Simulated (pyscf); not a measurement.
Single points on ωB97X-D3(BJ)/def2-SVP structures (PySCF, gas phase). Correlated levels are frozen-core, on RHF or UHF. ΔMP2 is the change of the MP2 total energy from the triple- to the quadruple-zeta basis.

Task: Estimate by transition-state theory (the high-pressure limit) the rate constant of HC≡N + CH₃• -> •HC=N–CH₃ (doublet surface; none broken, C–N formed) at 298 K, with CCSD(T)/def2-TZVPP + ΔMP2(QZVPP) energies (ideal gas, 1 atm, RRHO with modes under 100 cm⁻¹ raised to 100, one conformer, R ln 2 for chiral ones without a mode under 150 cm⁻¹; no tunnelling).

Result: The electronic barrier is 18.4 kcal/mol and the thermal terms add +9.3, so ΔG‡ = 27.8 kcal/mol. With k_BT/h = 6.21e+12 s⁻¹ and RT = 0.592 kcal/mol, and a volume of 4.06e-20 cm³ per molecule at 1 atm, k = 1.1e-27 cm³ molecule⁻¹ s⁻¹. The saddle lies 23 kcal/mol over the product's lowest minimum, so the product is born hot and needs collisions to keep. Wigner's tunnelling factor for 681i cm⁻¹ would be 1.45, likely too low at so high a frequency. A shift of 1 kcal/mol in the barrier changes k by a factor 5.4. On the product side the descent ends in the isomer with H and CH₃ on the same side of the C=N bond (no frequency run), 4.5 kcal/mol over the lowest minimum found, which has them on opposite sides, and 21.7 kcal/mol under the saddle at ωB97X-D3(BJ)/def2-TZVP. At ωB97X-D3(BJ)/def2-TZVP the barrier from the zero used here is 15.9 kcal/mol. One saddle was located; it need not be the lowest between these sides. The CCSD(T) − MP2 part came from the unnamed code, without density fitting, on the same reference. A UHF reference is spin-contaminated (<S²> up to 1.00), which harms MP2 most.
